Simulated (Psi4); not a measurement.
# BCl (SMILES [B]Cl): CCSD(T)/6-31G(d) (spherical functions, sweep point 4)

What is the energy change on altering one bond length of BCl at CCSD(T)/6-31G* (spherical functions, sweep point 4)? 

Program for the calculation: Psi4 1.11.

## Step 1: The structure to begin with

The species is BCl (2 atoms), meant as a singlet with charge 0. SMILES: `[B]Cl`. The shape is that of a GFN2-xTB optimisation.

Bond lengths: B1–Cl2 1.579 Å.

## Step 2: A single-point energy at CCSD(T)/6-31G(d) (spherical functions, sweep point 4)

bcl.dat

```
memory 1600 MB

molecule system {
  B      0.000000     0.000000     0.000000
  Cl     0.000000     0.000000     1.578530
  symmetry c1
}

set {
  basis           6-31G*
  puream          true
  scf_type        pk
  num_frozen_docc 6
}

energy('ccsd(t)')
```

Launch:

```bash
$ psi4 bcl.dat bcl.out -n 1
```

bcl.out:

```text
[...]
  Running in c1 symmetry.
[...]
  Nuclear repulsion =   28.494905327709958
[...]
  Multiplicity = 1
[...]
  Nalpha       = 11
  Nbeta        = 11
[...]
    Number of basis functions: 32
[...]
   @RHF iter   1:  -484.08451801048568   -2.73804e-01   2.81079e-03 DIIS/ADIIS
[...]
   @RHF iter   9:  -484.09274856828495   -5.96856e-12   9.08940e-09 DIIS
[...]
    Orbital Energies [Eh]
    ---------------------
    Doubly Occupied:
       1A   -104.865142     2A    -10.612664     3A     -8.080251
       4A     -8.077676     5A     -8.077676     6A     -7.672111
       7A     -1.197249     8A     -0.689456     9A     -0.544361
      10A     -0.544361    11A     -0.354866
[...]
  @RHF Final Energy:  -484.09274856828495
   => Energetics <=
    Nuclear Repulsion Energy =             28.4949053277099580
    One-Electron Energy =                -723.7436821831290672
    Two-Electron Energy =                 211.1560282871342054
    Total Energy =                       -484.0927485682849465
[...]
 Multipole Moments:
 ------------------------------------------------------------------------------------
     Multipole            Electronic (a.u.)      Nuclear  (a.u.)        Total (a.u.)
 ------------------------------------------------------------------------------------
 L = 1.  Multiply by 2.5417464519 to convert [e a0] to [Debye]
 Dipole X            :         -0.0000000            0.0000000           -0.0000000
 Dipole Y            :          0.0000000            0.0000000            0.0000000
 Dipole Z            :         -0.0393633            0.7989079            0.7595446
 Magnitude           :                                                    0.7595446
[...]
      * MP2 total energy                      = -484.282548868877655
[...]
      * CCSD total energy                     = -484.310069253675806
[...]
      * CCSD(T) total energy                  = -484.317108215529288
[...]
```

It took 3 s on 1 thread of AMD EPYC 9R45 (Zen 5), shared host; peak memory 0.19 GiB.

## Step 3: The distorted shape at the same level

bcl.in

```
memory 1600 mb

molecule system {
  0 1
  B      0.000000     0.000000    -0.315670
  Cl     0.000000     0.000000     1.578530
  symmetry c1
}

set basis 6-31G*
set puream true
set scf_type pk
set num_frozen_docc 6

energy('ccsd(t)')
```

Launch:

```bash
$ psi4 -i bcl.in -o bcl.out -n 1
```

bcl.out:

```text
[...]
  Running in c1 symmetry.
[...]
  Nuclear repulsion =   23.746205736960192
[...]
  Multiplicity = 1
[...]
  Nalpha       = 11
  Nbeta        = 11
[...]
    Number of basis functions: 32
[...]
   @RHF iter   1:  -484.07804476750437   -6.53524e-01   5.05059e-03 DIIS/ADIIS
[...]
   @RHF iter  10:  -484.09719907607189   -8.52651e-13   2.20459e-09 DIIS
[...]
    Orbital Energies [Eh]
    ---------------------
    Doubly Occupied:
       1A   -104.833422     2A    -10.573469     3A     -8.040874
       4A     -8.038996     5A     -8.038996     6A     -7.743928
       7A     -1.111055     8A     -0.635316     9A     -0.488557
      10A     -0.488557    11A     -0.396892
[...]
  @RHF Final Energy:  -484.09719907607189
   => Energetics <=
    Nuclear Repulsion Energy =             23.7462057369601922
    One-Electron Energy =                -714.9066843325335867
    Two-Electron Energy =                 207.0632795195015490
    Total Energy =                       -484.0971990760718882
[...]
 Multipole Moments:
 ------------------------------------------------------------------------------------
     Multipole            Electronic (a.u.)      Nuclear  (a.u.)        Total (a.u.)
 ------------------------------------------------------------------------------------
 L = 1.  Multiply by 2.5417464519 to convert [e a0] to [Debye]
 Dipole X            :         -0.0000000            0.0000000           -0.0000000
 Dipole Y            :         -0.0000000            0.0000000           -0.0000000
 Dipole Z            :         -1.1302390            0.9586713           -0.1715677
 Magnitude           :                                                    0.1715677
[...]
      * MP2 total energy                      = -484.282964280218494
[...]
      * CCSD total energy                     = -484.313215672837543
[...]
      * CCSD(T) total energy                  = -484.320664422623281
[...]
```

Run time: 3.3 s. Hardware: 1 thread of AMD EPYC 9R45 (Zen 5), shared host; peak memory 0.19 GiB.

## Step 4: What came out

Level: CCSD(T)/6-31G* (spherical functions, sweep point 4), 6 core orbitals frozen.

| quantity | value |
| --- | --- |
| first shape: total energy | -484.31711 Eh |
| first shape: HOMO energy (Hartree–Fock orbitals) | -9.66 eV |
| first shape: LUMO energy (Hartree–Fock orbitals) | 2.88 eV |
| first shape: HOMO–LUMO gap (Hartree–Fock orbitals) | 12.54 eV |
| first shape: correlation energy (6 core orbitals frozen) | -224.4 mEh |
| first shape: (T) correction | -7.04 mEh |
| first shape: T1 diagnostic | 0.016 |
| distorted shape: total energy | -484.32066 Eh |
| distorted shape: HOMO energy (Hartree–Fock orbitals) | -10.80 eV |
| distorted shape: LUMO energy (Hartree–Fock orbitals) | 1.74 eV |
| distorted shape: HOMO–LUMO gap (Hartree–Fock orbitals) | 12.54 eV |
| distorted shape: correlation energy (6 core orbitals frozen) | -223.5 mEh |
| distorted shape: (T) correction | -7.45 mEh |
| distorted shape: T1 diagnostic | 0.020 |
| energy change with the B1–Cl2 bond stretched from 1.579 to 1.894 Å | -0.097 eV |

In words: With the B1–Cl2 bond stretched from 1.579 to 1.894 Å the energy falls by 0.10 eV (2.2 kcal/mol). The first shape isn't relaxed at this level, so the change isn't measured from a minimum. The triples (first shape) make up 3.1 % of the correlation energy. The triples (distorted shape) make up 3.3 % of the correlation energy.
